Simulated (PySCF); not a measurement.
Compound: C₄H₁₁N.
Bonds: C1–C2, C2–C3, C2–C4, C2–N5. Hydrogens: H6, H7, H8 on C1; H9, H10, H11 on C3; H12, H13, H14 on C4; H15, H16 on N5.

The same species was optimised twice, with GFN2-xTB and with PBE0-D3(BJ)/def2-SVP (PySCF), and the same property calculations (PySCF, gas phase) were run on both structures.

| coordinate | GFN2-xTB | PBE0-D3(BJ)/def2-SVP | change |
| --- | --- | --- | --- |
| C1–H6 (Å) | 1.087 | 1.102 | +0.015 |
| C4–H13 (Å) | 1.088 | 1.103 | +0.015 |
| C3–H11 (Å) | 1.088 | 1.103 | +0.015 |
| C3–H10 (Å) | 1.086 | 1.101 | +0.015 |
| C4–H14 (Å) | 1.087 | 1.101 | +0.014 |
| C4–H12 (Å) | 1.086 | 1.100 | +0.014 |
| C3–H9 (Å) | 1.086 | 1.100 | +0.014 |
| C1–H8 (Å) | 1.089 | 1.102 | +0.013 |
| C1–H7 (Å) | 1.089 | 1.102 | +0.013 |
| N5–H16 (Å) | 1.015 | 1.020 | +0.005 |
| N5–H15 (Å) | 1.015 | 1.020 | +0.005 |
| C1–C2 (Å) | 1.538 | 1.534 | -0.004 |
| C2–C3 (Å) | 1.530 | 1.527 | -0.003 |
| C2–C4 (Å) | 1.530 | 1.528 | -0.002 |
| C2–N5 (Å) | 1.460 | 1.462 | +0.002 |
| H15–N5–H16 (°) | 107.8 | 105.9 | -1.9 |
| C2–C1–H6 (°) | 110.6 | 112.0 | +1.4 |
| H13–C4–H14 (°) | 108.6 | 107.7 | -0.9 |
| H10–C3–H11 (°) | 108.6 | 107.7 | -0.9 |
| C2–N5–H15 (°) | 110.4 | 109.7 | -0.7 |
| C2–N5–H16 (°) | 110.4 | 109.7 | -0.7 |
| C2–C3–H10 (°) | 110.6 | 111.3 | +0.7 |
| C2–C4–H14 (°) | 110.6 | 111.2 | +0.6 |

Rotational constants: A = 4633, B = 4608, C = 4508 MHz (GFN2-xTB) against A = 4625, B = 4598, C = 4503 MHz (PBE0-D3(BJ)/def2-SVP). Point groups within 0.08 Å: Cs and Cs. Atoms that the bonding makes alike are paired by their places after alignment.

On the GFN2-xTB structure: HOMO (eV) -6.69 [PBE0/pcSseg-1]; LUMO (eV) 1.21 [PBE0/pcSseg-1]; dipole (D) 1.20 [PBE0/pcSseg-1]; GIAO shielding of C1/C3/C4 (mean) (ppm) 152.6 [PBE0/pcSseg-1]; GIAO shielding of C2 (ppm) 137.9 [PBE0/pcSseg-1]; GIAO shielding of N5 (ppm) 193.8 [PBE0/pcSseg-1].

Q: What do these properties become on the PBE0-D3(BJ)/def2-SVP structure?

A: 
```
                                    property          level  on GFN2-xTB  on PBE0-D3(BJ)/def2-SVP  change
                                   HOMO (eV)  PBE0/pcSseg-1        -6.69                    -6.79   -0.10
                                   LUMO (eV)  PBE0/pcSseg-1         1.21                     1.16   -0.05
                                  dipole (D)  PBE0/pcSseg-1         1.20                     1.26   +0.06
energy, GFN2-xTB geometry as zero (kcal/mol)  PBE0/pcSseg-1          0.0                     -0.4    -0.4
     GIAO shielding of C1/C3/C4 (mean) (ppm)  PBE0/pcSseg-1        152.6                    150.3    -2.3
                  GIAO shielding of C2 (ppm)  PBE0/pcSseg-1        137.9                    138.1    +0.2
                  GIAO shielding of N5 (ppm)  PBE0/pcSseg-1        193.8                    191.2    -2.6
```

The heavy atoms differ by 0.003 Å rms after alignment. Among all bonds C1–H6, C3–H9, C3–H10, C3–H11, C4–H12, C4–H13 and C4–H14 change most and about equally (+0.014 to +0.015 Å). Changes are differences of the printed values. Neither structure is proved a minimum here.

Shape of the structure used: `[CH3:1][C:2]([CH3:3])([CH3:4])[NH2:5]`: H–N5–C2–C1 -58°, H–N5–C2–C1 58°.

Wall-clock times with 16 atoms in the input: PBE0/pcSseg-1 NMR shielding (2 runs), 13 to 24 s each; PBE0-D3(BJ)/def2-SVP geometry optimisation, 41 s. They ran on one thread of Arm Neoverse V1 (where recorded). The times give a sense of scale, and aren't a controlled comparison. Some hosts were shared with other jobs.
